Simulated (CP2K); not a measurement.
# UBLYP/DZVP-MOLOPT-SCAN-GTH (core potential, electric field (0, 0.002, 0) a.u., ngrids 4) run of AlNH2Cl (SMILES [NH2][Al][Cl])

Aim: the vertical ionisation energy of AlNH2Cl at UBLYP/DZVP-MOLOPT-SCAN-GTH (core potential, electric field (0, 0.002, 0) a.u., ngrids 4), from 2 runs. 

The calculation is run with CP2K 2026.2.

2 further runs of the same task are left out: 1 that didn't finish, 1 set aside as unsound or not needed.

### Step 1. The structure to begin with

AlNH2Cl has 5 atoms, charge 0, and is taken as a doublet. SMILES: `[NH2][Al][Cl]`. The coordinates come from a PBE0-D4/def2-TZVP relaxation. This is one conformer, not always the lowest.

Bond lengths: N1–Al2 1.765 Å, Al2–Cl3 2.116 Å, N1–H4 1.007 Å, N1–H5 1.009 Å. Angles: N1–Al2–Cl3 116.7°, Al2–N1–H4 124.9°, Al2–N1–H5 124.1°, H4–N1–H5 111.0°.

### Step 2. A single-point energy at UBLYP/DZVP-MOLOPT-SCAN-GTH (core potential, electric field (0, 0.002, 0) a.u., ngrids 4)

Input file run.inp:

```
&GLOBAL
 PROJECT_NAME run
 RUN_TYPE ENERGY
 PRINT_LEVEL MEDIUM
&END

&FORCE_EVAL
 METHOD QUICKSTEP
 &DFT
  BASIS_SET_FILE_NAME BASIS_MOLOPT_UZH
  POTENTIAL_FILE_NAME GTH_POTENTIALS
  CHARGE 0
  MULTIPLICITY 2
  UNRESTRICTED_KOHN_SHAM T
  &QS
   METHOD GAPW
   EPS_DEFAULT 1.0E-10
  &END
  # plane-wave cutoff in Ry
  &MGRID
   CUTOFF 320
   REL_CUTOFF 40
   NGRIDS 4
  &END
  &POISSON
   PERIODIC NONE
   POISSON_SOLVER WAVELET
  &END
  # self-consistent field
  &SCF
   SCF_GUESS ATOMIC
   EPS_SCF 1.0E-05
   MAX_SCF 40
   &OT ON
    MINIMIZER DIIS
    PRECONDITIONER FULL_ALL
   &END
   &OUTER_SCF
    EPS_SCF 1.0E-05
    MAX_SCF 2
   &END
  &END
  &XC
   &XC_FUNCTIONAL
    &GGA_X_B88
    &END
    &GGA_C_LYP
    &END
   &END
  &END
  &EXTERNAL_POTENTIAL
   FUNCTION A*(Y-B)
   PARAMETERS A B
   VALUES -0.002 5.1
   UNITS hartree*bohr^-1 angstrom
  &END
  # extra output
  &PRINT
   &MOMENTS
    PERIODIC F
    REFERENCE COM
    MAX_MOMENT 1
   &END
   &MO_CUBES
    NLUMO 2
    NHOMO -1
    WRITE_CUBE F
   &END
   &HIRSHFELD OFF
   &END
  &END
 &END
 &SUBSYS
  # vacuum box
  &CELL
   ABC [angstrom] 10.2 10.2 10.2
   PERIODIC NONE
  &END
  &COORD
   N      4.243900     5.824900     4.951400
   Al     5.195900     5.071600     6.232500
   Cl     6.700300     3.713500     5.624200
   H      3.499700     6.486500     5.099900
   H      4.376700     5.645900     3.967500
  &END
  &KIND N
   BASIS_SET DZVP-MOLOPT-SCAN-GTH-q5
   POTENTIAL GTH-BLYP-q5
  &END
  &KIND Al
   BASIS_SET DZVP-MOLOPT-SCAN-GTH-q3
   POTENTIAL GTH-BLYP-q3
  &END
  &KIND Cl
   BASIS_SET DZVP-MOLOPT-SCAN-GTH-q7
   POTENTIAL GTH-BLYP-q7
  &END
  &KIND H
   BASIS_SET DZVP-MOLOPT-SCAN-GTH-q1
   POTENTIAL GTH-BLYP-q1
  &END
 &END
&END
```

The run is started by

```console
$ OMP_NUM_THREADS=1 cp2k.psmp run.inp > run.out
```

Log:

```text
CP2K| version string:                                       CP2K version 2026.2
 CP2K| Input file name                                                   run.inp

 GLOBAL| Basis set file name                                    BASIS_MOLOPT_UZH
 GLOBAL| Potential file name                                      GTH_POTENTIALS
 GLOBAL| Coordinate file name                                      __STD_INPUT__
 GLOBAL| Method name                                                        CP2K
 GLOBAL| Project name                                                        run
 GLOBAL| Run type                                                         ENERGY
 GLOBAL| FFT library                                                       FFTW3
 GLOBAL| Diagonalization library                                       ScaLAPACK
 GLOBAL| Global print level                                               MEDIUM
 GLOBAL| Total number of message passing processes                             1
 GLOBAL| Number of threads for this process                                    1
 GLOBAL| CPU model name                                                  UNKNOWN

 CELL| Volume [angstrom^3]:                                          1061.208000
 CELL| Vector a [angstrom]:      10.200     0.000     0.000   |a| =    10.200000
 CELL| Vector b [angstrom]:       0.000    10.200     0.000   |b| =    10.200000
 CELL| Vector c [angstrom]:       0.000     0.000    10.200   |c| =    10.200000
 CELL| Angle (b,c), alpha [degree]:                                    90.000000
 CELL| Angle (a,c), beta  [degree]:                                    90.000000
 CELL| Angle (a,b), gamma [degree]:                                    90.000000
 CELL| Numerically orthorhombic:                                             YES
 CELL| Periodicity                                                          NONE

 GENERATE|  Preliminary Number of Bonds generated:                             0
 GENERATE|  Achieved consistency in connectivity generation.

 DFT| Spin unrestricted (spin-polarized) Kohn-Sham calculation               UKS
 DFT| Multiplicity                                                             2
 DFT| Number of spin states                                                    2
 DFT| Charge                                                                   0
 DFT| Self-interaction correction (SIC)                                       NO
 DFT| Cutoffs: density                                              1.000000E-10
 DFT|          gradient                                             1.000000E-10
 DFT|          tau                                                  1.000000E-10
 DFT|          cutoff_smoothing_range                               0.000000E+00
 DFT| XC density smoothing                                                  NONE
 DFT| XC derivatives                                                          PW

 FUNCTIONAL| GGA_X_B88:
 FUNCTIONAL| {scale=1.000, spin-polarized}
 FUNCTIONAL| GGA_C_LYP:
 FUNCTIONAL| {scale=1.000, spin-polarized}

 QS| Method:                                                                GAPW
 QS| Density plane wave grid type                        NON-SPHERICAL FULLSPACE
 QS| Number of grid levels:                                                    4
 QS| Density cutoff [a.u.]:                                                160.0
 QS| Multi grid cutoff [a.u.]: 1) grid level                               160.0
 QS|                           2) grid level                                53.3
 QS|                           3) grid level                                17.8
 QS|                           4) grid level                                 5.9
 QS| Grid level progression factor:                                          3.0
 QS| Relative density cutoff [a.u.]:                                        20.0
 QS| Interaction thresholds: eps_pgf_orb:                                1.0E-05
 QS|                         eps_filter_matrix:                          0.0E+00
 QS|                         eps_core_charge:                            1.0E-12
 QS|                         eps_rho_gspace:                             1.0E-10
 QS|                         eps_rho_rspace:                             1.0E-10
 QS|                         eps_gvg_rspace:                             1.0E-05
 QS|                         eps_ppl:                                    1.0E-02
 QS|                         eps_ppnl:                                   1.0E-07
 QS| GAPW|      One center basis from orbital basis primitives
 QS| GAPW|                   eps_fit:                                    1.0E-04
 QS| GAPW|                   eps_iso:                                    1.0E-12
 QS| GAPW|                   eps_svd:                                    1.0E-08
 QS| GAPW|                   eps_cpc:                                    1.0E-10
 QS| GAPW|   atom-r-grid: quadrature:                                     GC_LOG
 QS| GAPW|      atom-s-grid:  max l :                                          4
 QS| GAPW|      max_l_rho0 :                                                   2
 QS| GAPW|      At least one kind is NOT PAW, i.e. it has only soft AO
 QS| GAPW|      The NOT PAW atoms are treated fully GPW

 ATOMIC KIND INFORMATION

  1. Atomic kind: N                                     Number of atoms:       1

     Orbital Basis Set                                   DZVP-MOLOPT-SCAN-GTH-q5

[... 206 lines left out ...]
  Step     Update method      Time    Convergence         Total energy    Change
  ------------------------------------------------------------------------------
     1 OT DIIS     0.15E+00    2.5     0.07428357       -27.3712285657 -2.74E+01
     2 OT DIIS     0.15E+00    2.1     0.04542717       -27.8213466081 -4.50E-01
     3 OT DIIS     0.15E+00    2.1     0.03426312       -27.9505885814 -1.29E-01
[... 15 lines of this table left out ...]
    19 OT DIIS     0.15E+00    2.1     0.00000652       -28.1695054995  8.38E-10

  *** SCF run converged in    19 steps ***

  Electronic density on regular grids:        -16.8912891353        0.1087108647
  Core density on regular grids:                9.9999999986       -7.0000000014
  Hard and soft densities (Lebedev):          -19.8694083487      -19.7606973788
  Total Rho_soft + Rho1_hard - Rho1_soft      -17.0000001053
  Total charge density (r-space):              -7.0000001067
  Total Rho_soft + Rho0_soft (g-space):        -0.0000001304

  Overlap energy of the core charge distribution:               0.00000020436146
  Self energy of the core charge distribution:                -67.10801593714440
  Core Hamiltonian energy:                                     17.38458589800543
  Hartree energy:                                              34.02706625961694
  Exchange-correlation energy:                                 -6.79573555898176

  GAPW| Exc from hard and soft atomic rho1:                    -0.09120425371760
  GAPW| local Eh = 1 center integrals:                         -5.54781825540894

  Total energy:                                               -28.16950549946039

  outer SCF iter =    1 RMS gradient =   0.65E-05 energy =        -28.1695054995
  outer SCF loop converged in   1 iterations or   19 steps

  Integrated spin density:                                          1.0000010152
  Integrated absolute spin density:                                 1.0370184572
  Ideal and single determinant S**2 :                    0.750000       0.752196

 !-----------------------------------------------------------------------------!
                     Mulliken Population Analysis

 #  Atom  Element  Kind  Atomic population (alpha,beta) Net charge  Spin moment
       1     N        1         2.719816     2.699272    -0.419088     0.020544
       2     Al       2         1.640486     0.739515     0.619999     0.900970
       3     Cl       3         3.713094     3.645311    -0.358406     0.067783
       4     H        4         0.461798     0.462648     0.075553    -0.000850
       5     H        4         0.464806     0.453253     0.081941     0.011553
 # Total charge and spin        9.000000     8.000000    -0.000000     1.000000

 !-----------------------------------------------------------------------------!

 ELECTRIC/MAGNETIC MOMENTS
  Reference Point [Bohr]             10.72123170      8.72665101     10.74359050
  Charges
    Electronic=    -17.00000000    Core=    17.00000000    Total=    -0.00000000
  Dipoles are based on the traditional operator.
  Dipole moment [Debye]
    X= -0.1778111E+01 Y=  0.1754133E+01 Z=  0.3502730E-01  Total=      2.4979772

  Eigenvalues of the occupied subspace spin            1
 ---------------------------------------------
      -0.75266396     -0.72741192     -0.43299649     -0.39417564
      -0.33200222     -0.28050630     -0.27680518     -0.22502873
      -0.18095304
 Fermi Energy [eV] :   -4.923983

  Eigenvalues of the occupied subspace spin            2
 ---------------------------------------------
      -0.75043764     -0.72365509     -0.43130553     -0.38503417
      -0.32613231     -0.27873643     -0.27341930     -0.22373710
 Fermi Energy [eV] :   -6.088196

  Using OT eigensolver for additional unoccupied orbitals spin            1
  Lowest Eigenvalues of the unoccupied subspace spin            1
 -----------------------------------------------------
 OT| Eigensolver reached convergence in 285 iterations
      -0.05006277      0.01716804

  Using OT eigensolver for additional unoccupied orbitals spin            2
  Lowest Eigenvalues of the unoccupied subspace spin            2
 -----------------------------------------------------
 OT| Eigensolver reached convergence in 113 iterations
      -0.10978609     -0.02259876

 HOMO - LUMO gap [eV] :    3.561705
 HOMO - LUMO gap [eV] :    3.100765

 ENERGY| Total FORCE_EVAL ( QS ) energy [hartree]            -28.169505499460385

 MEMORY| Estimated peak process memory [MiB]                                 942

 -------------------------------------------------------------------------------
 ----                             MULTIGRID INFO                            ----
 -------------------------------------------------------------------------------
 count for grid        1:           9127          cutoff [a.u.]          160.00
 count for grid        2:           9488          cutoff [a.u.]           53.33
 count for grid        3:           5693          cutoff [a.u.]           17.78
 count for grid        4:           1846          cutoff [a.u.]            5.93
 total gridlevel count  :          26154

 -------------------------------------------------------------------------------
 -                                                                             -
 -                                T I M I N G                                  -
 -                                                                             -
 -------------------------------------------------------------------------------
 SUBROUTINE                       CALLS  ASD         SELF TIME        TOTAL TIME
                                MAXIMUM       AVERAGE  MAXIMUM  AVERAGE  MAXIMUM
 CP2K                                 1  1.0    0.028    0.028   41.655   41.655
 qs_energies                          1  2.0    0.000    0.000   41.252   41.252
 scf_env_do_scf                       1  3.0    0.000    0.000   39.645   39.645
 scf_env_do_scf_inner_loop           19  4.0    0.001    0.001   37.181   37.181
 qs_ks_update_qs_env                 20  5.0    0.000    0.000   35.456   35.456
 rebuild_ks_matrix                   19  6.0    0.000    0.000   35.455   35.455
 qs_ks_build_kohn_sham_matrix        19  7.0    0.003    0.003   35.455   35.455
 qs_vxc_create                       19  8.0    0.000    0.000   24.556   24.556
 xc_vxc_pw_create                    19  9.0    0.384    0.384   24.556   24.556
 fft_wrap_pw1pw2                    695 10.2    0.010    0.010   19.345   19.345
 fft_wrap_pw1pw2_160                461 11.6    0.147    0.147   18.939   18.939
 xc_rho_set_and_dset_create          19 10.0    0.344    0.344   16.186   16.186
 xc_functional_eval                 266 10.1    0.001    0.001   11.498   11.498
 libxc_lsd_eval                     266 11.1   11.496   11.496   11.498   11.498
 fft3d_s                            696 12.2   11.488   11.488   11.496   11.496
 -------------------------------------------------------------------------------

 -------------------------------------------------------------------------------
```

It took 42 s on 1 thread of Arm Neoverse V2, shared host; peak memory 0.97 GiB.

[end of part 1 of 2]
